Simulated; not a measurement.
Input (RI-MP2/cc-pVTZ):
A basis named .json is the Basis Set Exchange file of that set.

Input:
```yaml
crystal:
  periodic: [false, false, false]
  atoms:
    - {symbol: C, position_ang: [-0.30533261, -1.70728978, 0.02202826]}
    - {symbol: C, position_ang: [0.49586612, -0.60667486, -0.00020802]}
    - {symbol: C, position_ang: [-0.03560035, 0.72219420, -0.00712747]}
    - {symbol: H, position_ang: [0.36628103, -2.59455723, 0.02243663]}
    - {symbol: H, position_ang: [1.59772456, -0.59297275, -0.01500254]}
    - {symbol: N, position_ang: [-0.41337207, 1.81973609, -0.01365582]}
basis:
  gaussian:
    orbitals: cc-pVTZ
    fitting: {mean_field: def2-universal-jkfit, correlation: cc-pVTZ-RIFIT.json}
total_charge: -1
magnetization: {spin_polarized: false}
correlation: {method: mp2, electrons: outside_noble_gas}
```

Output:

```
Functional definition: HF
integrals: 0.07 GiB planned
338 factors; integrals over basis functions are off by at most 9.6e-1 eV
384 factors; integrals over basis functions are off by at most 6.9e-1 eV
mean field: 0.26 GiB planned
mean field evaluation 1: about -4600.9774 eV, gradient 3.1e1 eV
mean field evaluation 2: about -4602.6919 eV, gradient 2.4e1 eV
mean field evaluation 4: about -4603.9361 eV, gradient 2.0e0 eV
mean field evaluation 8: about -4603.9536 eV, gradient 2.0e-6 eV
mean field -4603.95363695 eV, -169.1921754862 hartree, gradient 2.0e-6 eV, S^2 0.000000; 0 other end points of the search recorded, 0 dependent functions left out
4 core orbitals not correlated
reference -4603.95363695 eV, -169.1921754862 hartree; 10, 10 occupied and 134, 134 virtual orbitals, 384 factors
second order -17.86391503 eV of doubles, -0.00000000 eV of singles
Total energy: -4621.81755198 eV, -169.8486622549 hartree
```
